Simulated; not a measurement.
Start from `NC1(F)C=N1` and change one atom or group to get `FC1C=N1`.

PBE0-D4/def2-TZVP geometries, multiplicity 1. Each molecule was computed in one conformer, which needn't be the lowest.

```csv
property,`NC1(F)C=N1`
HOMO energy (PBE/def2-TZVPP) / eV,-5.75
LUMO energy (B3LYP/def2-TZVPP) / eV,-1.31
HOMO energy (B3LYP/def2-TZVPP) / eV,-6.96
LUMO energy (PBE0/def2-TZVPP) / eV,-1.01
HOMO–LUMO gap (PBE/def2-TZVPP) / eV,3.58
HOMO–LUMO gap (ωB97M-V/def2-TZVPP) / eV,10.78
```

(1) Give the same properties after the change, and the shifts. (Best estimate.)

Answers

(1) Computed: 
```json
{"property": "HOMO energy (PBE/def2-TZVPP) / eV", "`FC1C=N1`": "-6.72", "shift": "-0.97"}
{"property": "LUMO energy (B3LYP/def2-TZVPP) / eV", "`FC1C=N1`": "-1.40", "shift": "-0.09"}
{"property": "HOMO energy (B3LYP/def2-TZVPP) / eV", "`FC1C=N1`": "-7.99", "shift": "-1.03"}
{"property": "LUMO energy (PBE0/def2-TZVPP) / eV", "`FC1C=N1`": "-1.10", "shift": "-0.09"}
{"property": "HOMO–LUMO gap (PBE/def2-TZVPP) / eV", "`FC1C=N1`": "4.43", "shift": "0.85"}
{"property": "HOMO–LUMO gap (ωB97M-V/def2-TZVPP) / eV", "`FC1C=N1`": "11.79", "shift": "1.01"}
```

With PBE0 the HOMO falls by 1.05 eV and the LUMO falls by 0.09 eV, so the gap widens by about 0.96 eV. PBE moves the HOMO by -0.97 eV and ωB97M-V by -1.08 eV. The zero-point energy changes by -44.1 kJ/mol with -6 modes.

B3LYP here is the variant with VWN-RPA as its local correlation; programs differ in this.

Positive LUMOs are unbound, so they and the gaps depend on the basis.

Wall-clock times of runs on species here (6 to 8 atoms): PBE0-D4/def2-TZVPP single point (2 runs), 1 to 1.4 s each; B97M-V/def2-TZVPP single point (2 runs), 2.7 to 4.7 s each; wB97M-V/def2-TZVPP single point (2 runs), 3.3 to 6 s each; PBE0-D4/def2-TZVP relaxation (2 runs), 13 s each; PBE0-D4/def2-TZVP vibrational analysis (2 runs), 39 to 44 s each. They ran on 2 threads of AMD EPYC 9R45 or Arm Neoverse V1. The hosts were shared with other jobs. The program was a development build.
